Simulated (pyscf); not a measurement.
Elementary routes open to H₃Si–PH–Ga (SMILES [SiH3][PH][Ga]) [singlet] in the gas phase (singlet surface):
A. H₄GaPSi (SMILES [SiH2]1[PH][GaH]1) (H–Si broken; Ga–H, Ga–Si formed)
B. H₂Si=P–Ga (SMILES [SiH2]=[P][Ga]) [singlet] + H₂ (SMILES [H][H]) (H–P, H–Si broken; H–H formed)

PySCF, gas phase, ωB97X-D3(BJ)/def2-SVP geometries.

Task: Rank the routes by free-energy barrier at 298 K, lowest first, for ωB97M-D3(BJ)/def2-TZVP energies (ideal gas, 1 atm, RRHO with modes under 100 cm⁻¹ raised to 100, one conformer, R ln 2 for chiral ones without a mode under 150 cm⁻¹).

Result: A (1.92 eV), B (2.53 eV)

Route A is the fastest of these, ahead of the next by 0.60 eV. The products of A and B are practically equal in free energy (ΔG about +1.02 eV), too close to say which is the thermodynamic product at 298 K. At 1200 K A is still the fastest. Only these routes are compared; each barrier is that of the saddle found, and lower ones may exist. Elements up to Kr have no core potential and no relativistic terms here.
